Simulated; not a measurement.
Program: an electronic-structure code. Geometries: PBE0-D4/def2-TZVP. ΔE: electronic, gas phase. CCSD(T)/CBS is the MP2 limit (def2-TZVPP, def2-QZVPP) plus CCSD(T) − MP2 in def2-TZVPP, frozen cores. This one scheme is used for every species. DFT in def2-TZVPP. HSE06 is defined as in plane-wave codes. Each species was taken in one conformer, which may not be the lowest.

Reaction (substitution at a C–N bond): `N=CCN` + H₂S → `N=CCS` + NH₃

`N=CCN`:

Cartesian coordinates in Å:
```
N 1.430 -0.080 -0.712
C 0.738 0.583 0.110
C -0.671 0.190 0.449
N -1.195 -0.982 -0.206
H 2.358 0.325 -0.824
H 1.110 1.479 0.628
H -0.731 0.060 1.538
H -1.319 1.050 0.237
H -0.588 -1.770 -0.009
H -1.131 -0.855 -1.211
```

H₂S:

Z-matrix (Å, degrees):
```
S
H 1 1.341
H 1 1.341 2 92.3
```

`N=CCS`:

```xyz
9

N    -1.699    0.364    0.653
C    -0.683   -0.256    0.233
C     0.663    0.385    0.240
S     1.351    0.525   -1.436
H    -2.538   -0.209    0.571
H    -0.717   -1.278   -0.171
H     0.575    1.402    0.623
H     1.365   -0.165    0.870
H     1.684   -0.767   -1.583
```

NH₃:

```xyz
4

N    -0.208    0.129   -0.140
H    -0.067   -0.821   -0.464
H     0.675    0.613   -0.249
H    -0.399    0.079    0.853
```

```
       level  ΔE (eV)
CAM-B3LYP-D4    -0.12
       HSE06    -0.15
```

What does CCSD(T)/CBS give? (An estimate is asked.)

Computed: -0.20 eV. The listed levels differ from it by 0.08, 0.05 eV.

What do rigid-rotor, harmonic-oscillator terms from PBE0-D4/def2-TZVP frequencies (298.15 K, 1 bar) make of the CCSD(T)/CBS value? (Estimate.)

The program gave: ΔZPE = +0.03 eV, ΔH = -0.16 eV, ΔS = 0 J/(mol·K), ΔG = -0.16 eV.

Largest T1 diagnostic among the species: 0.012.

Leaving LDA and LC-ωPBE aside and taking each functional with its dispersion term where it has one, the values, not all of them listed here, spread over 0.07 eV, from BLYP-D4 to CAM-B3LYP-D4. LDA lies +0.08 eV from PBE without D4. In def2-TZVPP, CCSD(T) changes the Hartree–Fock value by −0.07 eV (the triples alone add −0.02 eV) and MP2 changes it by −0.12 eV.

CCSD(T)/CBS has its own doubt, a few kJ/mol and more with outer-core shells, so smaller differences from it don't rank the levels.

Wall-clock times of runs on species here (3 to 10 atoms): BLYP-D4/def2-TZVPP single point (4 runs), 0.2 to 2.4 s each; CAM-B3LYP-D4/def2-TZVPP single point (4 runs), 0.25 to 4.1 s each; LC-wPBE/def2-TZVPP single point (3 runs), 0.75 to 3.4 s each; CCSD(T)/def2-QZVPP single point (2 runs), 8 to 10 s each; MP2/def2-QZVPP single point (2 runs), 23 to 28 s each; PBE0-D4/def2-TZVP vibrational analysis (4 runs), 2.9 s to 2 min each. They ran on 2 threads of AMD EPYC 7R13 or Arm Neoverse V1 (where recorded). Some hosts were shared, so the times are rough. The program was a development build.
